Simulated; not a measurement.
Born–Oppenheimer molecular dynamics of BFH3N (6 atoms, charge 0, multiplicity 1). It goes on from the last frame of an earlier run, with new velocities.

Computed with an electronic-structure code, RHF/def2-SVP.

```json
{"ensemble": "NVE (velocity Verlet)", "time step": "0.5 fs", "steps asked": "150", "starting velocities drawn for": "2000 K", "seed": "125464"}
```

Frames 2.5 fs apart, positions in Å.

Velocities at 40 fs (Å/ps):

```
B 3.32 1.99 0.80
F -0.68 -1.40 1.77
N 0.29 -1.21 1.30
H -53.96 20.65 -22.28
H 28.85 7.74 -27.51
H -1.68 -6.42 -10.19
```

```xyz
6
Properties=species:S:1:pos:R:3 time_fs=40 energy_less_start_eV=0.738 T=601
B 0.082 0.077 -0.032
F -0.030 -0.642 1.108
N 1.282 -0.020 -0.745
H 2.106 -0.322 -0.246
H 1.493 0.541 -1.703
H -1.137 0.398 -0.427
6
Properties=species:S:1:pos:R:3 time_fs=42.5 energy_less_start_eV=0.520 T=1019
B 0.082 0.077 -0.031
F -0.031 -0.644 1.112
N 1.280 -0.015 -0.751
H 2.029 -0.294 -0.276
H 1.533 0.492 -1.651
H -1.068 0.392 -0.445
6
Properties=species:S:1:pos:R:3 time_fs=45 energy_less_start_eV=0.695 T=700
B 0.072 0.066 -0.033
F -0.029 -0.643 1.115
N 1.269 0.000 -0.767
H 2.115 -0.334 -0.219
H 1.534 0.398 -1.514
H -0.915 0.419 -0.460
6
Properties=species:S:1:pos:R:3 time_fs=47.5 energy_less_start_eV=0.333 T=1376
B 0.066 0.042 -0.034
F -0.026 -0.640 1.116
N 1.259 0.004 -0.754
H 2.114 -0.354 -0.220
H 1.590 0.456 -1.648
H -0.839 0.518 -0.513
6
Properties=species:S:1:pos:R:3 time_fs=50 energy_less_start_eV=0.624 T=827
B 0.067 0.011 -0.037
F -0.022 -0.635 1.117
N 1.263 0.006 -0.738
H 2.013 -0.347 -0.291
H 1.580 0.493 -1.712
H -0.861 0.668 -0.585
6
Properties=species:S:1:pos:R:3 time_fs=52.5 energy_less_start_eV=0.326 T=1376
B 0.062 -0.013 -0.049
F -0.018 -0.629 1.117
N 1.268 0.019 -0.738
H 2.049 -0.412 -0.300
H 1.466 0.436 -1.565
H -0.863 0.765 -0.597
6
Properties=species:S:1:pos:R:3 time_fs=55 energy_less_start_eV=0.349 T=1338
B 0.052 -0.023 -0.069
F -0.016 -0.623 1.116
N 1.271 0.023 -0.726
H 2.123 -0.494 -0.305
H 1.361 0.460 -1.562
H -0.809 0.760 -0.530
6
Properties=species:S:1:pos:R:3 time_fs=57.5 energy_less_start_eV=0.629 T=813
B 0.043 -0.023 -0.089
F -0.015 -0.618 1.114
N 1.280 0.015 -0.699
H 2.078 -0.495 -0.394
H 1.304 0.555 -1.704
H -0.754 0.686 -0.429
6
Properties=species:S:1:pos:R:3 time_fs=60 energy_less_start_eV=0.395 T=1257
B 0.045 -0.024 -0.097
F -0.016 -0.613 1.111
N 1.287 0.014 -0.690
H 2.058 -0.504 -0.498
H 1.278 0.524 -1.628
H -0.818 0.653 -0.374
6
Properties=species:S:1:pos:R:3 time_fs=62.5 energy_less_start_eV=0.773 T=552
B 0.057 -0.027 -0.088
F -0.018 -0.610 1.106
N 1.285 0.023 -0.696
H 2.140 -0.581 -0.568
H 1.288 0.441 -1.471
H -0.970 0.658 -0.380
6
Properties=species:S:1:pos:R:3 time_fs=65 energy_less_start_eV=0.440 T=1170
B 0.062 -0.024 -0.069
F -0.021 -0.608 1.102
N 1.290 0.017 -0.688
H 2.119 -0.598 -0.618
H 1.325 0.522 -1.624
H -1.052 0.614 -0.408
6
Properties=species:S:1:pos:R:3 time_fs=67.5 energy_less_start_eV=0.681 T=719
B 0.057 -0.013 -0.046
F -0.025 -0.609 1.099
N 1.300 0.013 -0.694
H 2.029 -0.581 -0.634
H 1.362 0.566 -1.703
H -1.007 0.508 -0.434
```

Of the whole run (75 fs, mean temperature of the second half 1034 K): The conserved energy stayed within 4.5 meV per atom of its start (net change 2.7 meV per atom), so the integration is sound. Over the second half the temperature averaged 0.52 of the 2000 K drawn at the start: a run that starts near a minimum puts about half its kinetic energy into the potential. A run of 0.075 ps of so small a system gives no equilibrium averages.

Time of the run: 100 s on 1 thread of Arm Neoverse N1, on a shared host, peak memory 0.088 GiB.
